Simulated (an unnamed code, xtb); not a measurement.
## Relative energy of two isomers of C2H5O3

Structure a: `[CH2]C(O)(O)O`, a doublet. Structure b: `CC([O])(O)O`, a doublet. Both are isolated molecules in the gas phase, relaxed with PBE0-D3(BJ)/def2-SVP; the shapes shown needn't be the lowest conformers.

a (Å):

```yaml
atoms:
  - { symbol: C, position_ang: [-0.4447, -1.2969, 0.1700] }
  - { symbol: C, position_ang: [-0.0610, -0.0426, 0.8840] }
  - { symbol: O, position_ang: [-0.1732, -0.1687, 2.2695] }
  - { symbol: O, position_ang: [-0.9158, 1.0186, 0.5467] }
  - { symbol: O, position_ang: [1.2552, 0.2314, 0.5912] }
  - { symbol: H, position_ang: [-1.5015, -1.5673, 0.1239] }
  - { symbol: H, position_ang: [0.3216, -2.0354, -0.0687] }
  - { symbol: H, position_ang: [-1.0908, 0.0229, 2.4964] }
  - { symbol: H, position_ang: [-0.9161, 1.0950, -0.4146] }
  - { symbol: H, position_ang: [1.5184, 0.9413, 1.1922] }
```

b (Å):

```
atom    x (Å)    y (Å)    z (Å)
   C  -1.0207  -0.9230   0.9770
   C   0.2040  -0.0761   0.5967
   O   1.2167  -0.9774   0.5388
   O  -0.0696   0.5544  -0.5987
   O   0.4825   0.9262   1.5334
   H  -1.2624  -1.6301   0.1744
   H  -0.8489  -1.4635   1.9164
   H  -1.8457  -0.2078   1.1033
   H   0.5628   1.2797  -0.6781
   H   0.9775   0.5161   2.2522
```

Q: Which of the two would you expect CCSD(T)/def2-SVP + ΔMP2/def2-TZVPP electronic energies to favour?

A: Structure a; the calculation gives E(b) − E(a) = +25.9 kJ/mol.

Level by level:

```csv
level,geometry,E(b) − E(a) (kJ/mol),departure from the last row (kJ/mol),"job, with rough time for the two"
GFN2-xTB,GFN2-xTB,−17.1,−43.0,optimisation
HF/STO-3G,GFN2-xTB,−22.8,−48.7,"single point, 0.46 s"
r2SCAN-D4/def2-SVP,GFN2-xTB,+28.3,+2.4,"single point, 5 s"
PBE0-D3(BJ)/def2-SVP,PBE0-D3(BJ)/def2-SVP,+13.3,−12.5,"optimisation, 98 s"
HF/def2-SVP,PBE0-D3(BJ)/def2-SVP,−9.9,−35.7,part of the CCSD(T) run
MP2/def2-SVP,PBE0-D3(BJ)/def2-SVP,+32.5,+6.6,part of the CCSD(T) run
CCSD(T)/def2-SVP,PBE0-D3(BJ)/def2-SVP,+13.2,−12.7,single point
CCSD(T)/def2-SVP + ΔMP2/def2-TZVPP,PBE0-D3(BJ)/def2-SVP,+25.9,,"single point, 75 s"
```

As drawn, b has 1 C–H in place of 1 O–H.

GFN2-xTB, HF/STO-3G, HF/def2-SVP put the two in the other order. The largest departure from CCSD(T)/def2-SVP + ΔMP2/def2-TZVPP is that of HF/STO-3G, 48.7 kJ/mol. The last row adds to CCSD(T) the change of the MP2 difference between the two basis sets, here +12.7 kJ/mol, a large step that makes the value less sure.

With harmonic frequencies from PBE0-D3(BJ)/def2-SVP (ideal gas, rigid rotor, one conformer each, 298.15 K, 1 atm): the zero-point term adds +2.0 kJ/mol; ΔH is +27.1 and ΔG +28.4 kJ/mol.

Open shells are spin-unrestricted. The correlated steps freeze 5 core orbitals. Codes used: unnamed code, xtb 6.7.1; the last row on 2 threads of Arm Neoverse V2 on a shared host.
